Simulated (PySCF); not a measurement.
# SiH2Cl2 (SiCl2H2) at CCSD(T)/STO-3G

Aim: the vertical ionisation energy of SiH2Cl2 (SiCl2H2) at CCSD(T)/STO-3G, from 2 runs. The job is set up through a Python script.

Program for the calculation: PySCF 2.14.0.

5 further runs of the same task are left out: 5 set aside as unsound or not needed.

## (1) The structure to begin with

The species is SiH2Cl2 (5 atoms), meant as a singlet with charge 0. As SMILES, `[H][Si]([H])(Cl)Cl`. Geometry: relaxed at GFN2-xTB.

Bond lengths: Si1–Cl2 2.009 Å, Si1–Cl3 2.010 Å, Si1–H4 1.455 Å, Si1–H5 1.455 Å. Angles: Cl2–Si1–Cl3 109.6°, Cl2–Si1–H4 108.7°, Cl2–Si1–H5 108.7°, Cl3–Si1–H4 108.7°, Cl3–Si1–H5 108.7°, H4–Si1–H5 112.4°.

## (2) A single-point energy at CCSD(T)/STO-3G

Input file start.xyz:

```xyz
5

Si    -0.114410     0.000100    -0.080100
Cl    -0.106910    -0.020950     1.929170
Cl     1.776060     0.014740    -0.761640
H     -0.781060     1.211900    -0.531030
H     -0.773670    -1.205780    -0.556400
```

Input file calc.py:

```python
# SiCl2H2
from pyscf import gto, cc

molecule = gto.Mole()
molecule.atom = 'start.xyz'
molecule.basis = 'sto-3g'
molecule.max_memory = 1860
molecule.verbose = 3
molecule.build()

myscf = molecule.RHF()
myscf.conv_tol = 1e-10
myscf.kernel()
if not myscf.converged:
    myscf = myscf.newton().run(myscf.mo_coeff, myscf.mo_occ)

mycc = cc.CCSD(myscf, frozen=15)
mycc.kernel()
e_t = mycc.ccsd_t()
e_final = mycc.e_tot + e_t
print('E(%s) = %.9f' % ('CCSD(T)', e_final))
```

Run with:

```console
$ OMP_NUM_THREADS=1 python calc.py
```

The program printed:

```text
converged SCF energy = -1196.02648591279
E(CCSD) = -1196.087301702204  E_corr = -0.06081578941052517
CCSD(T) correction = -0.000873773440693397
E(CCSD(T)) = -1196.088175476
```

Wall time 0.93 s (1 thread of Arm Neoverse V1, shared host); peak memory 0.12 GiB.

## (3) The doublet cation at the same level

Input file calc.py:

```python
from pyscf import gto, cc

mol = gto.M(
    atom='''
Si    -0.216204     0.000189    -0.151367
Cl    -0.202031    -0.039590     3.645603
Cl     3.356267     0.027855    -1.439291
H     -1.475989     2.290159    -1.003501
H     -1.462024    -2.278594    -1.051444
''',
    unit='bohr',
    charge=1,
    basis='sto-3g',
    spin=1,
    max_memory=1860,
    verbose=3,
)

mf = mol.UHF()
mf.conv_tol = 1e-10
mf.kernel()
if not mf.converged:
    mf = mf.newton().run(mf.mo_coeff, mf.mo_occ)

mycc = cc.CCSD(mf, frozen=15)
mycc.kernel()
e_t = mycc.ccsd_t()
e_final = mycc.e_tot + e_t
print('Final energy', e_final)
```

Run with:

```console
$ OMP_NUM_THREADS=1 python calc.py
```

The program printed:

```text
converged SCF energy = -1195.63756745248  <S^2> = 0.76203573  2S+1 = 2.0119997
E(UCCSD) = -1195.725897151262  E_corr = -0.08832969878639214
UCCSD(T) correction = -0.00342232779671655
Final energy -1195.7293194790589
```

Run time: 1.2 s. Hardware: 1 thread of Arm Neoverse V1, shared host; peak memory 0.12 GiB.

## (4) What came out

At CCSD(T)/STO-3G, 15 core orbitals frozen:

| quantity | value |
| --- | --- |
| singlet SiH2Cl2: total energy | -1196.08818 Eh |
| singlet SiH2Cl2: dipole moment (Hartree–Fock density) | 2.89 D |
| singlet SiH2Cl2: HOMO energy (Hartree–Fock orbitals) | -10.75 eV |
| singlet SiH2Cl2: LUMO energy (Hartree–Fock orbitals) | 8.53 eV |
| singlet SiH2Cl2: HOMO–LUMO gap (Hartree–Fock orbitals) | 19.27 eV |
| singlet SiH2Cl2: correlation energy (15 core orbitals frozen) | -61.7 mEh |
| singlet SiH2Cl2: (T) correction | -0.87 mEh |
| singlet SiH2Cl2: T1 diagnostic | 0.005 |
| doublet cation: total energy | -1195.72932 Eh |
| doublet cation: HOMO energy (Hartree–Fock orbitals) (highest over α and β) | -15.43 eV |
| doublet cation: LUMO energy (Hartree–Fock orbitals) (lowest over α and β) | -10.41 eV |
| doublet cation: correlation energy (15 core orbitals frozen) | -91.8 mEh |
| doublet cation: (T) correction | -3.42 mEh |
| doublet cation: ⟨S²⟩ of the reference determinant | 0.762 |
| doublet cation: T1 diagnostic | 0.010 |
| vertical ionisation energy (to the doublet cation) | 9.765 eV |

In words: Removing an electron at fixed nuclei costs 9.76 eV (942 kJ/mol). In a minimal basis such a difference can be off by several eV, whatever the method. The triples (singlet SiH2Cl2) make up 1.4 % of the correlation energy. Mulliken charges (doublet cation) of the mean-field density run from -0.01 on Cl2 to +0.92 on Si1; they depend strongly on the basis. The triples (doublet cation) make up 3.7 % of the correlation energy.
